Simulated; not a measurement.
in.yaml

```yaml
crystal:
  periodic: [false, false, false]
  atoms:
    - {symbol: Mo, position_ang: [0.000000, 0.000000, 0.000000]}
    - {symbol: C, position_ang: [0.000000, 0.000000, 5.708000]}
basis:
  gaussian: {orbitals: def2-SVP}
magnetization: {spin_polarized: false, initial_magnetization: 2}
correlation: {method: fic_mrcisd_q, electrons: outside_noble_gas, active_space: {window: {electrons: 10, orbitals: 10}, shells: [{species: C, l: s, shell: 2}, {species: C, l: p, shell: 2}, {species: Mo, l: s, shell: 5}, {species: Mo, l: d, shell: 4}]}}
```

```sh
$ dft run in.yaml --threads 1 --pin off --events-out ev --progress --plain --max-ram 2393MiB
```

The program prints:

```
728 factors; integrals over basis functions are off by at most 1.8e-7 eV
mean field evaluation 1: about -2816.0806 eV, gradient 4.3e1 eV
mean field evaluation 2: about -2816.0806 eV, gradient 4.3e1 eV
mean field evaluation 4: about -2671.7728 eV, gradient 1.4e2 eV
mean field evaluation 8: about -2848.9249 eV, gradient 3.2e1 eV
mean field evaluation 16: about -2855.2974 eV, gradient 5.1e-3 eV
mean field evaluation 32: about -2855.3328 eV, gradient 1.8e-1 eV
mean field evaluation 64: about -2855.3431 eV, gradient 9.5e-4 eV
mean field evaluation 96: about -2855.3430 eV, gradient 5.7e-3 eV
mean field evaluation 128: about -2856.6484 eV, gradient 2.2e-3 eV
mean field evaluation 160: about -2856.6473 eV, gradient 4.0e-4 eV
...
mean field evaluation 800: about -2854.9514 eV, gradient 1.4e-2 eV
mean field -2856.64840735 eV, -104.9798926641 hartree, gradient 3.3e-6 eV, S^2 2.000000; 31 other end points of the search recorded, 0 dependent functions left out
reference -2856.64840735 eV, -104.9798926641 hartree; 11, 9 occupied and 34, 36 virtual orbitals, 728 factors
state -2861.06153561 eV, -105.1420721364 hartree
contracted CI cycle   1: correlation 0.00000000 eV, 0.0000000000 hartree, residual 1.47e1 eV
contracted CI cycle   2: correlation -3.10113419 eV, -0.1139645796 hartree, residual 1.85e0 eV
contracted CI cycle   3: correlation -3.19981839 eV, -0.1175911570 hartree, residual 6.54e-1 eV
contracted CI cycle   4: correlation -3.21177756 eV, -0.1180306485 hartree, residual 2.46e-1 eV
contracted CI cycle   5: correlation -3.21348964 eV, -0.1180935661 hartree, residual 1.00e-1 eV
contracted CI cycle   6: correlation -3.21378016 eV, -0.1181042424 hartree, residual 2.72e-2 eV
contracted CI cycle   7: correlation -3.21379834 eV, -0.1181049107 hartree, residual 8.35e-3 eV
contracted CI cycle   8: correlation -3.21379989 eV, -0.1181049676 hartree, residual 2.16e-3 eV
contracted CI cycle   9: correlation -3.21379997 eV, -0.1181049706 hartree, residual 6.02e-4 eV
state -2861.06153561 eV, -105.1420721364 hartree; corrected -2864.50382203 eV, -105.2685738293 hartree
Total energy: -2864.50382203 eV, -105.2685738293 hartree
Checks for a lower state left out: starts, orbital_swaps
```

Natural occupations: 1.9523 1.0052 1.0010 1.0010 1.0000 1.0000 0.9990 0.9990 0.9948 0.0476.

Ran on 1 thread of Arm Neoverse V1, shared host: 80 s wall, 0.55 GiB peak host memory.
